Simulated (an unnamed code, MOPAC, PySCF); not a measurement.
Reaction (SMILES): CCCC -> [CH2]CCC + H atom (the C-H bond breaks)

Wanted: bond dissociation energy (enthalpy at 298 K), in kcal/mol. Conventions: non-relativistic; UHF or UKS for open shells; six Cartesian d functions in 6-31G* and its kin unless marked 5d; no spin-orbit coupling; dispersion terms only where a functional's name holds one; PM7 with its own dispersion and hydrogen-bond terms. First-principles rows: single points at B3LYP-D3(BJ) geometries (unnamed code), with unscaled harmonic terms from B3LYP/6-31G* at its own minima. Semi-empirical rows: MOPAC heats of formation at their own minima for 298 K.

```csv
species,coefficient,"E at PBE/6-31G* (unnamed code), Eh","E at M06-2X/def2-TZVPD (PySCF), Eh","H(298 K) - E, kcal/mol","heat of formation at PM7 (MOPAC), kcal/mol"
CCCC,-1,-158.21029,-158.41930,87.54,-28.21
[CH2]CCC,+1,-157.54211,-157.74892,78.32,6.71
H atom,+1,-0.49743,-0.49815,1.48,52.10
```

 1 Eh = 627.5095 kcal/mol.

Task: Work the quantity out at each level.

Result: 
- PBE/6-31G*: the sum of coefficient times E is 0.17075 Eh, or 107.15 kcal/mol; the thermal terms add -7.74. Result: 99.4 kcal/mol.
- M06-2X/def2-TZVPD: the sum of coefficient times E is 0.17223 Eh, or 108.08 kcal/mol; the thermal terms add -7.74. Result: 100.3 kcal/mol.
- PM7: the sum of coefficient times heat of formation is 87.02 kcal/mol; it needs no thermal term.
